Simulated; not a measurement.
Geometry (Å), basis aug-cc-pV(D+d)Z:
```xyz
4

P     -0.07024     0.00692     0.01777
H      0.04481     1.54454     0.08074
H      1.29168    -0.12730    -0.32688
H     -0.28293    -1.52108    -0.02048
```

Output of a run of the program:

```
WARN dft: RAYON_NUM_THREADS=1 ignored (pool sized by the plan → 1); use --threads N
Functional definition: HF
integrals: 0.04 GiB planned
576 factors; integrals over basis functions are off by at most 1.2e-3 eV
mean field: 0.10 GiB planned
mean field evaluation 1: about -9315.5869 eV, gradient 7.3e0 eV
mean field evaluation 2: about -9315.5870 eV, gradient 7.3e0 eV
mean field evaluation 4: about -9316.3680 eV, gradient 8.3e-1 eV
mean field evaluation 8: about -9316.3826 eV, gradient 4.3e-4 eV
mean field evaluation 16: about -9316.3824 eV, gradient 1.0e-1 eV
mean field -9316.38264908 eV, -342.3707474828 hartree, gradient 9.3e-7 eV, S^2 2.037404; 0 other end points of the search recorded, 0 dependent functions left out
5 core orbitals not correlated
reference -9316.38264908 eV, -342.3707474828 hartree; 5, 3 occupied and 49, 51 virtual orbitals, 576 factors
densities: 0.22 GiB planned
second order -3.32561455 eV of doubles, -0.00000000 eV of singles
coupled cluster: 0.17 GiB planned
cycle   1  -3.92013618 eV  change   -5.9e-1 eV  update   6.2e-2
cycle   2  -4.16150470 eV  change   -2.4e-1 eV  update   2.6e-2
cycle   3  -4.17786373 eV  change   -1.6e-2 eV  update   8.1e-3
cycle   4  -4.17764261 eV  change    2.2e-4 eV  update   2.6e-3
cycle   5  -4.17784202 eV  change   -2.0e-4 eV  update   1.1e-3
cycle   6  -4.17780956 eV  change    3.2e-5 eV  update   3.5e-4
cycle   7  -4.17788507 eV  change   -7.6e-5 eV  update   1.3e-4
cycle   8  -4.17789514 eV  change   -1.0e-5 eV  update   5.3e-5
cycle   9  -4.17786877 eV  change    2.6e-5 eV  update   2.1e-5
cycle  10  -4.17787323 eV  change   -4.5e-6 eV  update   8.6e-6
cycle  11  -4.17787435 eV  change   -1.1e-6 eV  update   3.5e-6
cycle  12  -4.17787490 eV  change   -5.4e-7 eV  update   1.3e-6
perturbative correction -0.11695778 eV, -0.0042981192 hartree
the calculation of the forces begins
Total energy: -9320.67748176 eV, -342.5285796727 hartree
Atom 0 at    -0.070237     0.006922     0.017774 Å, force    -0.195648     0.019281     0.049512 eV/Å
Atom 1 at     0.044809     1.544545     0.080741 Å, force    -0.006042     0.083978     0.006486 eV/Å
Atom 2 at     1.291676    -0.127297    -0.326877 Å, force     0.225375    -0.022211    -0.057034 eV/Å
Atom 3 at    -0.282928    -1.521078    -0.020482 Å, force    -0.023685    -0.081048     0.001037 eV/Å
Dipole moment:     0.057960    -0.005712    -0.014668 e Å
```

Question: Write an input that produces this run.

Answer: This is not unique; one that fits is 
```yaml
crystal:
  periodic: [false, false, false]
  atoms:
    - {symbol: P, position_ang: [-0.07023712, 0.00692197, 0.01777448]}
    - {symbol: H, position_ang: [0.04480899, 1.54454469, 0.08074098]}
    - {symbol: H, position_ang: [1.29167634, -0.12729666, -0.32687660]}
    - {symbol: H, position_ang: [-0.28292848, -1.52107766, -0.02048154]}
basis:
  gaussian:
    orbitals: aug-cc-pV_D+d_Z.json
magnetization: {spin_polarized: true, initial_magnetization: 2}
correlation: {method: ccsd_t, electrons: outside_noble_gas}
output: {forces: true}
``` A basis named .json is the Basis Set Exchange file of that set.

Keys are those of the program.
